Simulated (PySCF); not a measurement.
# Broadened absorption spectrum of nitrosyl chloride

Species: nitrosyl chloride, ClNO.
Geometry (GFN2-xTB, Å), atoms numbered from 1 in this order:
```xyz
3
ClNO angstrom
O     -1.1231   -0.2997   -0.0024
N     -0.2637    0.4842   -0.0121
Cl     1.3983   -0.1871    0.0019
```

Method: PySCF 2.14.0, density-fitted response routines, TDDFT wB97X-D/def2-SVPD, vertical, gas phase, core orbitals frozen in the response.

Computed states:

```csv
state,E (eV),f
S1,2.63,0.0002
S2,4.44,0.0000
S3,4.91,0.0004
S4,6.22,0.027
S5,6.50,0.0008
S6,7.18,0.385
S7,8.66,0.0005
S8,9.10,0.081
```

Broadening: Gaussians 0.25 eV wide at half height, area fixed by f = 4.319×10⁻⁹ ∫ε dν̃. The width is an assumption, not a result. The curve ends short of the highest state used, and states not computed would add to its high-energy end.

Q: Give the broadened spectrum and its maxima.

A: 
(E (eV), ε (L mol⁻¹ cm⁻¹)): (2.26, 0), (2.53, 15), (2.80, 7), (3.07, 0), (3.34, 0), (3.61, 0), (3.89, 0), (4.16, 0), (4.43, 1), (4.70, 7), (4.97, 40), (5.24, 0), (5.52, 0), (5.79, 1), (6.06, 926), (6.33, 1777), (6.60, 58), (6.87, 604), (7.15, 40021), (7.42, 3144), (7.69, 0), (7.96, 0), (8.23, 0), (8.50, 18)

Maxima: 471 nm (2.63 eV), ε about 24, made up of S1 (100%); 253 nm (4.91 eV), ε about 47, made up of S3 (100%); 199 nm (6.22 eV), ε about 3000, made up of S4 (100%); 173 nm (7.18 eV), ε about 42000, made up of S6 (100%) (ε in L mol⁻¹ cm⁻¹; maxima over ε = 5, shares over 10%). At its high-energy end, 8.50 eV, the curve is still rising (ε about 18, from S7).

Q: Coming from long wavelengths, where does ε first pass 100 L mol⁻¹ cm⁻¹?

A: At about 208 nm (5.95 eV), 3.32 eV above S1.

Q: On this curve, what absorbance would a 10⁻³ mol/L sample give at 280 nm over a 1 cm path?

A: 280 nm is 4.428 eV, where ε is about 1.1 L mol⁻¹ cm⁻¹, so A = ε c l ≈ 0.0011 (Beer–Lambert, with the gas-phase spectrum and the assumed width).

Q: Does any computed singlet lie in the visible range?

A: S1 lies in the visible range (380 to 750 nm), at 471 nm, dark in the vertical dipole picture (f under 0.0005); light of that wavelength is blue, and its complementary colour is yellow; a Tamm–Dancoff triplet lies at 712 nm, without intensity as long as spin–orbit coupling is left out.

The TDDFT wB97X-D/def2-SVPD run behind this (3 atoms in its input) took 2.3 s of wall time on one thread (processor not recorded).
